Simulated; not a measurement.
Ideal-gas functions of CH5AlO (`C[O][AlH2]`) at 500 K and 1 bar, from a frequency run at PBE0-D4/def2-TZVP.

Molar mass 60.03 g/mol, point group Cs (symmetry number 1), electronic degeneracy 1, moments of inertia 10.941, 94.875, 102.659 u Å². Harmonic wavenumbers (cm⁻¹, unscaled): 116, 151, 206, 551, 611, 705, 789, 1177, 1190, 1227, 1484, 1493, 1501, 1926, 1962, 3001, 3066, 3082.

Use S(trans) = R[1.5 ln M + 2.5 ln T − 1.1517]; rotational temperatures θ = 24.2544 K / I; S(rot) = R[ln(√π/σ · √(T³/θAθBθC)) + 1.5]; for each mode x = 1.438777 ν̃/T, S = R[x/(eˣ − 1) − ln(1 − e⁻ˣ)] and H = RT x/(eˣ − 1); 1 cm⁻¹ = 0.0119627 kJ/mol; R = 8.31446 J/(mol·K).

Q: By hand: the entropy, in J/(mol·K).

A: Translation 170.7. Rotation: θ = 2.2168, 0.2556, 0.2363 K, giving 103.1. Vibration, mode by mode: 17.48, 15.31, 12.78, 5.30, 4.62, 3.73, 3.08, 1.27, 1.23, 1.13, 0.62, 0.61, 0.60, 0.21, 0.20, 0.01, 0.01, 0.01, in all 68.2. Electronic 0.0. Sum 342.0 J/(mol·K).

Q: By hand: H − E and G − E in kJ/mol, counted from the electronic energy.

A: Zero-point energy ½ × 24238 × 0.0119627 = 145.0; thermal vibration 17.8; translation, rotation and pV give 4 RT = 16.6. H − E = 179.4 kJ/mol, and G − E = 179.4 − 500 × 342.0/1000 = 8.4 kJ/mol.

Vibration gives 20 % of the entropy, 17.5 J/(mol·K) of it from the mode under 150 cm⁻¹: soft modes count most, and the harmonic formula is weakest for them.

Wall times of runs on this molecule (8 atoms): PBE0-D4/def2-TZVP relaxation, 7 s; PBE0-D4/def2-TZVP vibrational analysis, 27 s. They ran on 4 threads of Arm Neoverse V2. The hosts were shared, so the times are rough. The program was a development build.
